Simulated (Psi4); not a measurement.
# BH3 (borane) at DLPNO-MP2/6-311+G(d,p) (density fitting, density fitting for correlation, pno convergence tight, sweep point 3)

What is the energy change on altering one bond length of BH3 (borane) at DLPNO-MP2/6-311+G** (density fitting, density fitting for correlation, pno convergence tight, sweep point 3)? 

Program for the calculation: Psi4 1.11.

## Step 1: The structure to begin with

BH3: 4 atoms, total charge 0, spin state singlet. As SMILES, `B`. The shape is that of a PBE0-D4/def2-TZVP optimisation.

Bond lengths: B1–H2 1.193 Å, B1–H3 1.193 Å, B1–H4 1.193 Å. Angles: H2–B1–H3 120.0°, H2–B1–H4 120.0°, H3–B1–H4 120.0°.

## Step 2: A single-point energy at DLPNO-MP2/6-311+G(d,p) (density fitting, density fitting for correlation, pno convergence tight, sweep point 3)

bh3.inp reads:

```
memory 1600 mb

molecule system {
  B      0.013900    -0.015100    -0.005100
  H      0.982200     0.381700     0.568800
  H     -0.276200    -1.171800     0.043000
  H     -0.664400     0.744900    -0.626900
  units angstrom
  symmetry c1
}

set {
  basis           6-311+G**
  puream          true
  scf_type        df
  num_frozen_docc 1
  pno_convergence tight
}

e_tot = energy('dlpno-mp2')
```

The run is started by

```
$ psi4 bh3.inp bh3.out -n 1
```

bh3.out:

```text
[...]
  Running in c1 symmetry.
[...]
  Nuclear repulsion =    7.418838234776623
[...]
  Multiplicity = 1
[...]
  Nalpha       = 4
  Nbeta        = 4
[...]
    Number of basis functions: 40
[...]
   @DF-RHF iter   1:   -26.38990825934825   -7.35484e-01   2.18793e-03 DIIS/ADIIS
[...]
    Orbital Energies [Eh]
    ---------------------
    Doubly Occupied:
       1A     -7.614005     2A     -0.703868     3A     -0.497658
       4A     -0.497647
[...]
  @DF-RHF Final Energy:   -26.39701368008248
   => Energetics <=
    Nuclear Repulsion Energy =              7.4188382347766231
    One-Electron Energy =                 -49.0053464332578130
    Two-Electron Energy =                  15.1894945183987069
    Total Energy =                        -26.3970136800824839
[...]
 Multipole Moments:
 ------------------------------------------------------------------------------------
     Multipole            Electronic (a.u.)      Nuclear  (a.u.)        Total (a.u.)
 ------------------------------------------------------------------------------------
 L = 1.  Multiply by 2.5417464519 to convert [e a0] to [Debye]
 Dipole X            :          0.0001098           -0.0000804            0.0000294
 Dipole Y            :         -0.0000964            0.0000804           -0.0000160
 Dipole Z            :         -0.0002347            0.0001608           -0.0000739
 Magnitude           :                                                    0.0000811
[...]
  @LMP2 iter   3:  -0.097763956502 -7.751e-08  2.816e-07
[...]
```

It took 2.2 s on 1 thread of Intel Xeon Platinum 8259CL at 2.50GHz (Skylake/Cascade Lake), shared host; peak memory 0.19 GiB.

## Step 3: The distorted shape

job.dat reads:

```
memory 1600 mb

molecule system {
  B      0.556533    -0.623092     0.492334
  H      1.524833    -0.226292     1.066234
  H      0.266433    -1.779792     0.540434
  H     -0.664400     0.744900    -0.626900
  symmetry c1
}

set basis 6-311+G**
set reference rhf
set puream true
set scf_type df
set num_frozen_docc 1
set pno_convergence tight

e, wfn = energy('dlpno-mp2', return_wfn=True)
```

The run is started by

```
$ psi4 -i job.dat -o job.out -n 1
```

job.out:

```text
[...]
  Running in c1 symmetry.
[...]
  Nuclear repulsion =    6.282354270808279
[...]
  Multiplicity = 1
[...]
  Nalpha       = 4
  Nbeta        = 4
[...]
    Number of basis functions: 40
[...]
   @DF-RHF iter   1:   -26.25915750119555   -7.88113e-01   2.04900e-03 DIIS/ADIIS
[...]
    Orbital Energies [Eh]
    ---------------------
    Doubly Occupied:
       1A     -7.710958     2A     -0.709788     3A     -0.540699
       4A     -0.364665
[...]
  @DF-RHF Final Energy:   -26.26867763119846
   => Energetics <=
    Nuclear Repulsion Energy =              6.2823542708082787
    One-Electron Energy =                 -46.4498445365309749
    Two-Electron Energy =                  13.8988126345242371
    Total Energy =                        -26.2686776311984609
[...]
 Multipole Moments:
 ------------------------------------------------------------------------------------
     Multipole            Electronic (a.u.)      Nuclear  (a.u.)        Total (a.u.)
 ------------------------------------------------------------------------------------
 L = 1.  Multiply by 2.5417464519 to convert [e a0] to [Debye]
 Dipole X            :          0.9008420           -0.4363438            0.4644982
 Dipole Y            :         -1.0093200            0.4888908           -0.5204292
 Dipole Z            :          0.8255190           -0.3997637            0.4257553
 Magnitude           :                                                    0.8172348
[...]
  @LMP2 iter   3:  -0.102752999530 -1.097e-07  2.848e-07
[...]
```

It took 2.3 s on 1 thread of Intel Xeon Platinum 8259CL at 2.50GHz (Skylake/Cascade Lake), shared host; peak memory 0.19 GiB.

## Step 4: Results

At DLPNO-MP2/6-311+G** (density fitting, density fitting for correlation, pno convergence tight, sweep point 3), 1 core orbital frozen:

```
                                                         quantity         value
                                        first shape: total energy  -26.49478 Eh
                 first shape: HOMO energy (Hartree–Fock orbitals)     -13.54 eV
                 first shape: LUMO energy (Hartree–Fock orbitals)       1.01 eV
               first shape: HOMO–LUMO gap (Hartree–Fock orbitals)      14.56 eV
          first shape: correlation energy (1 core orbital frozen)     -97.8 mEh
                                    distorted shape: total energy  -26.37143 Eh
             distorted shape: HOMO energy (Hartree–Fock orbitals)      -9.92 eV
             distorted shape: LUMO energy (Hartree–Fock orbitals)       0.61 eV
           distorted shape: HOMO–LUMO gap (Hartree–Fock orbitals)      10.53 eV
      distorted shape: correlation energy (1 core orbital frozen)    -102.8 mEh
energy change with the B1–H4 bond stretched from 1.193 to 2.148 Å      3.356 eV
```

With the B1–H4 bond stretched from 1.193 to 2.148 Å the energy rises by 3.36 eV (77 kcal/mol). The first shape isn't relaxed at this level, so the change isn't measured from a minimum. A restricted reference can't describe the breaking bond well at this length.
